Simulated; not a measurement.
Results of PBE (PAW) for rock-salt TiC.

A relaxed, unreconstructed slab of the (110) face has 16 atoms, two equal faces of 13.275 Å² each and an energy of -22012.1956 eV. A bulk cell of 4 atoms with the same orientation and in-plane k mesh has -5504.5510 eV. Energies are extrapolated to zero smearing.

Settings: plane-wave cutoff 500 eV, 10×14×1 k mesh (along the axes of the cell as run), Fermi–Dirac smearing 0.05 eV, scalar-relativistic PAW data made under PBE.

Worked out: γ = (E_slab − N E_bulk per atom)/2A = [-22012.1956 − 16 × (-5504.5510/4)]/(2 × 13.275) = 0.2263 eV/Å². With 16.022 J/m² per eV/Å² this is 3.63 J/m², or 3.00 eV per surface cell and face.
